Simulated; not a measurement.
The input, for the program:

```yaml
crystal:
  periodic: [false, false, false]
  atoms:
    - {symbol: Si, position_ang: [0.000000, 0.000000, 0.000000]}
    - {symbol: C, position_ang: [0.000000, 0.000000, 2.980000]}
basis:
  gaussian: {orbitals: def2-SVP}
correlation: {method: sc_nevpt2, electrons: valence, active_space: {window: {electrons: 2, orbitals: 2}, places: [1, 2]}}
scf: {omitted_lower_state_checks: [cluster_reference]}
```

```sh
$ dft run in.yaml --threads 1 --pin off --events-out ev --progress --plain --max-ram 2393MiB
```

Question: One thing in this input was set wrong on purpose, beside settings that are merely unusual. What is the gravest fault, and what does the program do?

Answer: Two definitions of the active space. How the run ends: refused.
```
Error: invalid value for `correlation.active_space`: name one of window, places and ras
```

Cost: the run behind this (2 atoms in its input) lasted 0.03 s of wall time on one thread of Arm Neoverse V2. The host was shared, and the program was a development build.
